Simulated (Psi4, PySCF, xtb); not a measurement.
Interaction energy of H3N ··· CH4 (SMILES N and C), singlet. Monomers: optimised at B3LYP-D3(BJ) (def2-TZVP), held rigid. Orientation: lowest of the rigid-body minima from ten starts at GFN2-xTB. R is the distance of the centres of mass, along which the second monomer moves.

Computed with: RKS-BP86/6-31G* = restricted BP86/6-31G*, spherical d, no counterpoise correction in PySCF; RHF/LANL2DZ = restricted Hartree-Fock/LANL2DZ, no counterpoise correction run with PySCF; GFN1-xTB (xtb); SAPT0/jun-cc-pVDZ, frozen core (Psi4).

Interaction energies in kcal/mol; the last columns give the difference from SAPT0:

```json
[
 {"R / Å": "2.91", "RKS-BP86/6-31G*": "6.88", "RHF/LANL2DZ": "10.27", "GFN1-xTB": "3.68", "SAPT0/jun-cc-pVDZ": "9.43", "RKS-BP86/6-31G* − SAPT0/jun-cc-pVDZ": "-2.55", "RHF/LANL2DZ − SAPT0/jun-cc-pVDZ": "0.83", "GFN1-xTB − SAPT0/jun-cc-pVDZ": "-5.75"},
 {"R / Å": "3.10", "RKS-BP86/6-31G*": "2.38", "RHF/LANL2DZ": "4.76", "GFN1-xTB": "-0.07", "SAPT0/jun-cc-pVDZ": "4.49", "RKS-BP86/6-31G* − SAPT0/jun-cc-pVDZ": "-2.11", "RHF/LANL2DZ − SAPT0/jun-cc-pVDZ": "0.27", "GFN1-xTB − SAPT0/jun-cc-pVDZ": "-4.56"},
 {"R / Å": "3.27", "RKS-BP86/6-31G*": "0.41", "RHF/LANL2DZ": "2.12", "GFN1-xTB": "-1.44", "SAPT0/jun-cc-pVDZ": "2.02", "RKS-BP86/6-31G* − SAPT0/jun-cc-pVDZ": "-1.61", "RHF/LANL2DZ − SAPT0/jun-cc-pVDZ": "0.10", "GFN1-xTB − SAPT0/jun-cc-pVDZ": "-3.46"},
 {"R / Å": "3.50", "RKS-BP86/6-31G*": "-0.71", "RHF/LANL2DZ": "0.42", "GFN1-xTB": "-1.83", "SAPT0/jun-cc-pVDZ": "0.36", "RKS-BP86/6-31G* − SAPT0/jun-cc-pVDZ": "-1.07", "RHF/LANL2DZ − SAPT0/jun-cc-pVDZ": "0.06", "GFN1-xTB − SAPT0/jun-cc-pVDZ": "-2.19"},
 {"R / Å": "3.69", "RKS-BP86/6-31G*": "-1.03", "RHF/LANL2DZ": "-0.16", "GFN1-xTB": "-1.59", "SAPT0/jun-cc-pVDZ": "-0.22", "RKS-BP86/6-31G* − SAPT0/jun-cc-pVDZ": "-0.81", "RHF/LANL2DZ − SAPT0/jun-cc-pVDZ": "0.06", "GFN1-xTB − SAPT0/jun-cc-pVDZ": "-1.38"},
 {"R / Å": "3.93", "RKS-BP86/6-31G*": "-1.13", "RHF/LANL2DZ": "-0.43", "GFN1-xTB": "-1.12", "SAPT0/jun-cc-pVDZ": "-0.46", "RKS-BP86/6-31G* − SAPT0/jun-cc-pVDZ": "-0.67", "RHF/LANL2DZ − SAPT0/jun-cc-pVDZ": "0.04", "GFN1-xTB − SAPT0/jun-cc-pVDZ": "-0.66"},
 {"R / Å": "4.17", "RKS-BP86/6-31G*": "-1.06", "RHF/LANL2DZ": "-0.48", "GFN1-xTB": "-0.70", "SAPT0/jun-cc-pVDZ": "-0.48", "RKS-BP86/6-31G* − SAPT0/jun-cc-pVDZ": "-0.59", "RHF/LANL2DZ − SAPT0/jun-cc-pVDZ": "0.00", "GFN1-xTB − SAPT0/jun-cc-pVDZ": "-0.23"},
 {"R / Å": "4.49", "RKS-BP86/6-31G*": "-0.82", "RHF/LANL2DZ": "-0.43", "GFN1-xTB": "-0.36", "SAPT0/jun-cc-pVDZ": "-0.39", "RKS-BP86/6-31G* − SAPT0/jun-cc-pVDZ": "-0.43", "RHF/LANL2DZ − SAPT0/jun-cc-pVDZ": "-0.05", "GFN1-xTB − SAPT0/jun-cc-pVDZ": "0.03"},
 {"R / Å": "4.98", "RKS-BP86/6-31G*": "-0.38", "RHF/LANL2DZ": "-0.28", "GFN1-xTB": "-0.15", "SAPT0/jun-cc-pVDZ": "-0.24", "RKS-BP86/6-31G* − SAPT0/jun-cc-pVDZ": "-0.13", "RHF/LANL2DZ − SAPT0/jun-cc-pVDZ": "-0.04", "GFN1-xTB − SAPT0/jun-cc-pVDZ": "0.09"},
 {"R / Å": "5.69", "RKS-BP86/6-31G*": "-0.10", "RHF/LANL2DZ": "-0.12", "GFN1-xTB": "-0.06", "SAPT0/jun-cc-pVDZ": "-0.12", "RKS-BP86/6-31G* − SAPT0/jun-cc-pVDZ": "0.02", "RHF/LANL2DZ − SAPT0/jun-cc-pVDZ": "0.00", "GFN1-xTB − SAPT0/jun-cc-pVDZ": "0.05"},
 {"R / Å": "6.69", "RKS-BP86/6-31G*": "-0.03", "RHF/LANL2DZ": "-0.04", "GFN1-xTB": "-0.02", "SAPT0/jun-cc-pVDZ": "-0.05", "RKS-BP86/6-31G* − SAPT0/jun-cc-pVDZ": "0.01", "RHF/LANL2DZ − SAPT0/jun-cc-pVDZ": "0.00", "GFN1-xTB − SAPT0/jun-cc-pVDZ": "0.02"},
 {"R / Å": "8.02", "RKS-BP86/6-31G*": "-0.01", "RHF/LANL2DZ": "-0.01", "GFN1-xTB": "-0.01", "SAPT0/jun-cc-pVDZ": "-0.02", "RKS-BP86/6-31G* − SAPT0/jun-cc-pVDZ": "0.00", "RHF/LANL2DZ − SAPT0/jun-cc-pVDZ": "0.00", "GFN1-xTB − SAPT0/jun-cc-pVDZ": "0.01"}
]
```

RKS-BP86/6-31G* is furthest from SAPT0/jun-cc-pVDZ at 2.91 (-2.55 kcal/mol, below); its mean absolute difference over the points is 0.83 kcal/mol.

RHF/LANL2DZ is furthest from SAPT0/jun-cc-pVDZ at 2.91 (0.83 kcal/mol, above); its mean absolute difference over the points is 0.12 kcal/mol.

GFN1-xTB is furthest from SAPT0/jun-cc-pVDZ at 2.91 (-5.75 kcal/mol, below); its mean absolute difference over the points is 1.54 kcal/mol.
